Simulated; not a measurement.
For antifluorite Na₂Se, PBEsol (PAW) gives:

| Property | Value |
|---|---|
| lattice constant a | 6.772 Å |
| bulk modulus B0 | 25.2 GPa |
| cohesive energy | 2.82 eV/atom |
| band gap at the measured cell | 1.94 eV |
| enthalpy of formation | -1.044 eV/atom |

Q: What does r²SCAN (PAW) give for the same quantities?

A: 
- lattice constant a: 6.783 Å (increases by 0.2 %)
- bulk modulus: 26.2 GPa (grows by 4.0 %)
- cohesive energy: 2.83 eV/atom (is nearly the same)
- band gap at the measured cell: 2.61 eV (grows by 0.67 eV)
- formation enthalpy: -1.265 eV/atom (moves by -0.221 eV/atom)

Changes are worked out from the printed values.

Unless a cell is named, each level is at its own relaxed cell (PBEsol 25.88, r²SCAN 26.00 Å³/atom).

Spin–orbit coupling is included only where a level's name says +SOC; with heavier elements it mostly lowers gaps and can invert bands. Density-functional gaps are differences of (generalised) Kohn–Sham levels.

Caveats: an element that serves as reference relaxed to a cell well above its measured volume (r²SCAN). The program's density-functional and Hartree–Fock values are scalar-relativistic unless marked +SOC, with PAW data made under PBE.
